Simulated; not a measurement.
System: antifluorite Na₂Se. Method: PBE-D4 (plane waves, PAW).

Input:

Input:
```yaml
crystal:
  lattice:
    - [0.0, 3.417797911, 3.417797911]
    - [3.417797911, 0.0, 3.417797911]
    - [3.417797911, 3.417797911, 0.0]
  atoms:
    - { symbol: Na, position: [0.25, 0.25, 0.25] }
    - { symbol: Na, position: [0.75, 0.75, 0.75] }
    - { symbol: Se, position: [0.0, 0.0, 0.0] }
basis:
  ecutwfc: 520
  ecutrho_ratio: 4
  xc_grid: 2
kpoints:
  mp_grid: { grid: [8, 8, 8] }
hamiltonian:
  xc: pbe
  dispersion: d4
  pseudopotentials: { kind: paw }
scf:
  occupations: { method: fermi_dirac, width: 0.01 }
  convergence: { dr2_threshold: 0.0000000003 }
output:
  forces: true
  stress: true
  eigenvalues: true
```

Task: How many irreducible k-points, plane waves at Γ does the program set up, and what pressure does the run end with?

Result: 29 irreducible k-points, 2109 plane waves at Γ; P = -0.48 GPa, so the cell is stretched on average and its volume would shrink at this level.

Excerpt of the program's output:

```
Crystal: 3 atoms, lattice volume = 79.849 Å³
Basis set: ecut = 520 eV, 2109 PW (Γ), exchange–correlation on 72×72×72 points (8 copies of the dense FFT grid, shifted against one another)
Bands: 21, of which v1, the nominal top of the filled ones, is band 17 counted from 1 (16 counted from 0)
Symmetry: 48 space group operations
Space group: Fm-3m (ITA 225), of the structure as read, at distance tolerance 4.3e-5 Å
k-points: 29 of 512
Functional: x = pbe(κ = 0.804, μ = 0.2195149727645171), c = pbe(β = 0.06672455060314922)
SCF iter   1: F=—  HF=-8445.378026 eV  |F-HF|=—  |Δ(HF+E_count)|=         —  Δρ=3.75e-4  dr2=2.18e-4
SCF iter   2: F=—  HF=-8445.376850 eV  |F-HF|=—  |Δ(HF+E_count)|=   1.18e-3  Δρ=4.80e-4  dr2=4.29e-4
  ...
SCF iter   8: F=—  HF=-8445.376686 eV  |F-HF|=—  |Δ(HF+E_count)|=   2.31e-8  Δρ=1.40e-6  dr2=3.31e-9
SCF iter   9: F=-8445.376686 eV  HF=-8445.376686 eV  |F-HF|=2.35e-10  |Δ(HF+E_count)|=  9.68e-10  Δρ=4.14e-7  dr2=2.93e-10
SCF 1 converged in 9 iterations: F = -8445.376686 eV  dr2 = 2.93e-10
SCF converged after 9 iterations
Free energy (F): -8445.376686 eV
Internal energy: -8445.376686 eV  (E = F + TS)
E sigma→0 (E₀):  -8445.376686 eV
Fermi energy:    3.636243 eV
--- Forces (eV/Å), atoms counted from 1 ---
  atom   1  Na     0.00000000     0.00000000    -0.00000000
  atom   2  Na     0.00000000    -0.00000000     0.00000000
  atom   3  Se    -0.00000000     0.00000000    -0.00000000
--- Stress (GPa, compression-positive) ---
       -0.475790      -0.000000      -0.000000
       -0.000000      -0.475790       0.000000
        0.000000       0.000000      -0.475790
  P = ⅓ Tr σ = -0.4758 GPa (-4.758 kbar)
```

The cell is one volume of an energy–volume scan, off the minimum.

Computing time: roughly 6 core-seconds.

The program is a first-principles code.
